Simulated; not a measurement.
The input, for the program:

```yaml
crystal:
  periodic: [false, false, false]
  atoms:
    - {symbol: B, position_ang: [0.000000, -1.358854, -0.090412]}
    - {symbol: Si, position_ang: [0.000000, 0.218790, 1.056852]}
    - {symbol: Si, position_ang: [0.000000, 0.293674, -1.113422]}
    - {symbol: H, position_ang: [0.000000, 0.295418, 2.546020]}
basis:
  gaussian: {orbitals: cc-pVDZ}
total_charge: 1
magnetization: {spin_polarized: true, initial_magnetization: 1}
correlation: {method: ccsd_t, electrons: outside_noble_gas}
accuracy: high
scf: {lower_state_search: off}
```

```sh
$ dft run in.yaml --threads 1 --pin off --events-out ev --progress --plain --max-ram 2393MiB
```

The program prints:

```
these checks for a lower state are left out or cut short: stability, starts, cluster_reference, orbital_swaps, neighbouring_geometries, increment
1206 factors; integrals over basis functions are off by at most 3.3e-9 eV
mean field evaluation 1: about -16398.5285 eV, gradient 1.0e1 eV
mean field evaluation 2: about -16398.6020 eV, gradient 1.0e1 eV
mean field evaluation 4: about -16399.6813 eV, gradient 2.1e0 eV
mean field evaluation 8: about -16399.7887 eV, gradient 4.4e-1 eV
mean field evaluation 16: about -16399.8652 eV, gradient 2.7e-1 eV
mean field evaluation 32: about -16399.9073 eV, gradient 7.4e-3 eV
mean field evaluation 64: about -16399.9073 eV, gradient 8.3e-8 eV
mean field -16399.90727547 eV, -602.6854761172 hartree, gradient 8.3e-8 eV, S^2 1.175957; 0 other end points of the search recorded, 0 dependent functions left out
11 core orbitals not correlated: weight in the atoms' cores, before any rotation towards them, 1.000 or more for the frozen orbitals, at most 0.000 for the correlated occupied ones
reference -16399.90727547 eV, -602.6854761172 hartree; 6, 5 occupied and 38, 39 virtual orbitals, 1206 factors
second order -5.86224994 eV of doubles, -0.00000000 eV of singles
cycle   1  -6.33433932 eV  change   -4.7e-1 eV  update   1.1e-1
cycle   2  -6.72476557 eV  change   -3.9e-1 eV  update   5.5e-2
cycle   3  -6.86673799 eV  change   -1.4e-1 eV  update   3.9e-2
...
cycle  26  -6.96663019 eV  change    3.1e-8 eV  update   5.1e-8
cycle  27  -6.96663010 eV  change    8.6e-8 eV  update   1.4e-7
cycle  28  -6.96663006 eV  change    3.6e-8 eV  update   5.7e-8
cycle  29  -6.96663005 eV  change    1.5e-8 eV  update   2.6e-8
cycle  30  -6.96663006 eV  change   -1.0e-8 eV  update   1.3e-8
cycle  31  -6.96663007 eV  change   -8.3e-9 eV  update   6.5e-9
cycle  32  -6.96663007 eV  change   -4.6e-9 eV  update   2.9e-9
cycle  33  -6.96663007 eV  change   -1.2e-9 eV  update   1.4e-9
cycle  34  -6.96663007 eV  change  -6.7e-10 eV  update  6.4e-10
cycle  35  -6.96663007 eV  change  -4.2e-10 eV  update  3.5e-10
perturbative correction -0.50138555 eV, -0.0184255790 hartree
Total energy: -16407.37529109 eV, -602.9599206292 hartree
Checks for a lower state left out: stability, starts, cluster_reference, orbital_swaps, neighbouring_geometries, increment
```

The T1 diagnostic is 0.064.

Ran on 1 thread of Arm Neoverse V1, shared host: 4.7 s wall, 0.21 GiB peak host memory.
